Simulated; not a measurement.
Ideal-gas functions of `NP(O)O` at 298.15 K and 1 bar, from a frequency run at PBE0-D4/def2-TZVP.

Molar mass 81.01 g/mol, point group C1 (symmetry number 1), electronic degeneracy 1, moments of inertia 67.216, 72.756, 112.733 u Å². Harmonic wavenumbers (cm⁻¹, unscaled): 126, 242, 277, 354, 408, 454, 534, 811, 823, 861, 944, 1015, 1049, 1575, 3540, 3671, 3864, 3871.

Use S(trans) = R[1.5 ln M + 2.5 ln T − 1.1517]; rotational temperatures θ = 24.2544 K / I; S(rot) = R[ln(√π/σ · √(T³/θAθBθC)) + 1.5]; for each mode x = 1.438777 ν̃/T, S = R[x/(eˣ − 1) − ln(1 − e⁻ˣ)] and H = RT x/(eˣ − 1); 1 cm⁻¹ = 0.0119627 kJ/mol; R = 8.31446 J/(mol·K).

By hand: the entropy, in J/(mol·K).

Translation 163.7. Rotation: θ = 0.3608, 0.3334, 0.2151 K, giving 103.5. Vibration, mode by mode: 12.58, 7.48, 6.49, 4.80, 3.91, 3.28, 2.42, 0.83, 0.79, 0.68, 0.49, 0.37, 0.32, 0.04, 0.00, 0.00, 0.00, 0.00, in all 44.5. Electronic 0.0. Sum 311.7 J/(mol·K).

By hand: H − E and G − E in kJ/mol, counted from the electronic energy.

Zero-point energy ½ × 24419 × 0.0119627 = 146.1; thermal vibration 8.1; translation, rotation and pV give 4 RT = 9.9. H − E = 164.1 kJ/mol, and G − E = 164.1 − 298.15 × 311.7/1000 = 71.2 kJ/mol.

Vibration gives 14 % of the entropy, 12.6 J/(mol·K) of it from the mode under 150 cm⁻¹: soft modes count most, and the harmonic formula is weakest for them. The sum counts one conformer and one mirror image; others add a mixing term.

Wall-clock times of runs on this molecule (8 atoms): PBE0-D4/def2-TZVP relaxation, 61 s; PBE0-D4/def2-TZVP vibrational analysis, 2.8 min. They ran on 2 threads of AMD EPYC. The hosts were shared, and the program was a development build.
